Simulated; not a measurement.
**C2H8Si (dimethylsilane): levels of theory compared**

Wanted: a comparison of 6 runs (B3LYP/6-31G*, B3LYP/def2-SVP, BHLYP/def2-SVP, HSE06/def2-SVP, revPBE/def2-SVP, wB97X/def2-SVP) of C2H8Si (dimethylsilane). 

Program for the calculation: unnamed code.

50 further runs of the same task are left out: 50 set aside as unsound or not needed.

## 1. The structure to begin with

The species is C2H8Si (11 atoms), meant as a singlet with charge 0. As SMILES, `C[SiH2]C`. The C1–H6 distance was set to 1.967 Å, away from the relaxed value. At this shape a bond of the SMILES string is far longer than usual.

Bond lengths: C1–Si2 1.872 Å, Si2–C3 1.872 Å, C1–H4 1.092 Å, C1–H5 1.093 Å, Si2–H7 1.491 Å, Si2–H8 1.491 Å, C3–H9 1.093 Å, C3–H10 1.092 Å, C3–H11 1.093 Å. Some angles: C1–Si2–C3 111.5°, C1–Si2–H7 109.5°, C1–Si2–H8 109.5°, C3–Si2–H7 109.5°, C3–Si2–H8 109.5°, Si2–C1–H4 111.0°, Si2–C1–H5 110.9°, Si2–C3–H9 110.9°, Si2–C3–H10 111.0°, Si2–C3–H11 110.9°.

## 2. The energy at B3LYP/6-31G(d) (Cartesian functions) (run 1)

input.yaml

```yaml
crystal:
  periodic: [false, false, false]
  atoms:
    - {symbol: C, position_ang: [-0.926435, 0.425019, -1.335867]}
    - {symbol: Si, position_ang: [-0.185435, -1.195381, -0.762267]}
    - {symbol: C, position_ang: [1.470365, -0.934481, 0.071033]}
    - {symbol: H, position_ang: [-1.892035, 0.264719, -1.820767]}
    - {symbol: H, position_ang: [-0.267935, 0.922419, -2.052467]}
    - {symbol: H, position_ang: [-1.204900, 1.644900, 0.182100]}
    - {symbol: H, position_ang: [-0.016135, -2.106381, -1.930767]}
    - {symbol: H, position_ang: [-1.121335, -1.861481, 0.188633]}
    - {symbol: H, position_ang: [2.181965, -0.466981, -0.614267]}
    - {symbol: H, position_ang: [1.896365, -1.884181, 0.402733]}
    - {symbol: H, position_ang: [1.368565, -0.286981, 0.945633]}
basis:
  gaussian:
    orbitals: "6-31G*"
magnetization:
  spin_polarized: false
hamiltonian:
  xc: {name: B3LYP}
accuracy: high
output:
  orbitals: {seedname: orbitals}
```

Started as:

```sh
$ dft run input.yaml --threads 1 --pin off --max-ram 3480MiB --events-out events.jsonl --progress --plain --runs-dir runs
```

Standard output:

```text
Warning: RAYON_NUM_THREADS=1 ignored (pool sized by the plan → 1); use --threads N
Functional definition: B3LYP
  name "B3LYP"
  parameter a0 = 0.2
  parameter ax = 0.72
  parameter ac = 0.81
  exchange = (1 - a0 - ax)*slater_x + ax*b88_x + a0*exact_x
  correlation = (1 - ac)*vwn_rpa_c + ac*lyp_c
1578 factors; integrals over basis functions are off by at most 4.0e-9 eV
mean field evaluation 1: about -10070.1112 eV, gradient 5.9e1 eV
mean field evaluation 2: about -10060.3073 eV, gradient 7.5e1 eV
mean field evaluation 4: about -10079.1637 eV, gradient 7.6e0 eV
mean field evaluation 8: about -10079.4729 eV, gradient 1.9e-1 eV
mean field evaluation 16: about -10079.4730 eV, gradient 1.1e-5 eV
mean field -10079.47300243 eV, -370.4138007270 hartree, gradient 7.4e-8 eV, S^2 0.000000; 0 other end points of the search recorded, 0 dependent functions left out
reference -10079.47304239 eV, -370.4138021957 hartree; 17, 17 occupied and 48, 48 virtual orbitals, 1578 factors
Total energy: -10079.47304239 eV, -370.4138021957 hartree
```

It took 5.7 s on 1 thread of Arm Neoverse V2, shared host; peak memory 0.2 GiB.

## 3. The energy at B3LYP/def2-SVP (run 2)

job.yaml

```yaml
crystal:
  periodic: [false, false, false]
  atoms:
    - {symbol: C, position_ang: [-0.926435, 0.425019, -1.335867]}
    - {symbol: Si, position_ang: [-0.185435, -1.195381, -0.762267]}
    - {symbol: C, position_ang: [1.470365, -0.934481, 0.071033]}
    - {symbol: H, position_ang: [-1.892035, 0.264719, -1.820767]}
    - {symbol: H, position_ang: [-0.267935, 0.922419, -2.052467]}
    - {symbol: H, position_ang: [-1.204900, 1.644900, 0.182100]}
    - {symbol: H, position_ang: [-0.016135, -2.106381, -1.930767]}
    - {symbol: H, position_ang: [-1.121335, -1.861481, 0.188633]}
    - {symbol: H, position_ang: [2.181965, -0.466981, -0.614267]}
    - {symbol: H, position_ang: [1.896365, -1.884181, 0.402733]}
    - {symbol: H, position_ang: [1.368565, -0.286981, 0.945633]}
basis:
  gaussian: {orbitals: def2-SVP}
output: {orbitals: {seedname: orbitals}}
hamiltonian: {xc: {name: B3LYP}}
accuracy: high
```

Started as:

```sh
$ dft run job.yaml --threads 1 --pin off --max-ram 3480MiB --events-out events.jsonl --progress --plain --runs-dir runs
```

Standard output, shortened:

```text
Warning: RAYON_NUM_THREADS=1 ignored (pool sized by the plan → 1); use --threads N
[... 7 set-up lines as earlier in the session ...]
2055 factors; integrals over basis functions are off by at most 3.9e-9 eV
mean field evaluation 1: about -10065.0939 eV, gradient 6.2e1 eV
mean field evaluation 2: about -10053.6570 eV, gradient 8.0e1 eV
mean field evaluation 4: about -10075.5721 eV, gradient 8.6e0 eV
mean field evaluation 8: about -10075.9365 eV, gradient 2.5e-1 eV
mean field evaluation 16: about -10075.9367 eV, gradient 1.7e-5 eV
mean field -10075.93674912 eV, -370.2838458150 hartree, gradient 7.0e-8 eV, S^2 0.000000; 0 other end points of the search recorded, 0 dependent functions left out
reference -10075.93679258 eV, -370.2838474119 hartree; 17, 17 occupied and 69, 69 virtual orbitals, 2055 factors
Total energy: -10075.93679258 eV, -370.2838474119 hartree
```

Run time: 7.5 s. Hardware: 1 thread of Arm Neoverse V2, shared host; peak memory 0.28 GiB.

Runs 3 to 5 aren't shown in full; the table further down has their settings and results.

## 4. The energy at wB97X/def2-SVP (run 6)

Changes to input.yaml since step 2:

```diff
@@ -15,10 +15,5 @@
 basis:
-  gaussian:
-    orbitals: "6-31G*"
-magnetization:
-  spin_polarized: false
-hamiltonian:
-  xc: {name: B3LYP}
+  gaussian: {orbitals: def2-SVP}
+hamiltonian: {xc: {name: wB97X}}
 accuracy: high
-output:
-  orbitals: {seedname: orbitals}
+output: {orbitals: {seedname: orbitals}}
```

Started as:

```sh
$ dft run input.yaml --threads 1 --pin off --max-ram 3480MiB --events-out events.jsonl --progress --plain --runs-dir runs
```

Standard output, shortened:

```text
Warning: RAYON_NUM_THREADS=1 ignored (pool sized by the plan → 1); use --threads N
Functional definition: wB97X
  name "wB97X"
[...]
      + exact_x_lr(omega)
[...]
      + integral(e_c_pw_opposite_spin*poly(b97_u_opposite, 1, cos1, cos2, cos3, cos4))
2055 factors; integrals over basis functions are off by at most 3.9e-9 eV
391 factors; integrals over basis functions are off by at most 1.8e-9 eV
[...]
mean field -10074.28146574 eV, -370.2230152726 hartree, gradient 2.6e-8 eV, S^2 0.000000; 0 other end points of the search recorded, 0 dependent functions left out
reference -10074.28146249 eV, -370.2230151532 hartree; 17, 17 occupied and 69, 69 virtual orbitals, 2055 factors
Total energy: -10074.28146249 eV, -370.2230151532 hartree
```

Run time: 26 s. Hardware: 1 thread of Arm Neoverse V2, shared host; peak memory 0.49 GiB.

## 5. The series

```csv
run,level,Cartesian functions,energy (Eh),HOMO energy (eV),LUMO energy (eV),HOMO–LUMO gap (eV),wall time
1,B3LYP/6-31G* (Cartesian functions),yes,-370.413802,-7.62,-1.88,5.73,5.7 s
2,B3LYP/def2-SVP,no,-370.283847,-7.78,-2.12,5.66,7.5 s
3,BHLYP/def2-SVP,no,-370.191469,-8.90,-0.84,8.06,7.5 s
4,HSE06/def2-SVP,no,-370.014875,-7.59,-2.27,5.32,7.8 s
5,revPBE/def2-SVP,no,-370.174667,-6.89,-2.80,4.09,6 s
6,wB97X/def2-SVP,no,-370.223015,-10.26,0.28,10.54,26 s
```

## 6. Summary of results

| quantity | value |
| --- | --- |
| run 6: total energy | -370.22302 Eh |
| run 6: HOMO energy | -10.26 eV |
| run 6: LUMO energy | 0.28 eV |
| run 6: HOMO–LUMO gap | 10.54 eV |

The HOMO–LUMO gap runs from 4.09 eV (revPBE/def2-SVP) to 10.54 eV (wB97X/def2-SVP). Totals of different functionals can't be ranked against each other. In runs 1, 2, 3, 4, 5, 6 a closed-shell determinant meets a far-stretched bond, which it describes badly. All runs together took 61 s, the longest 26 s.
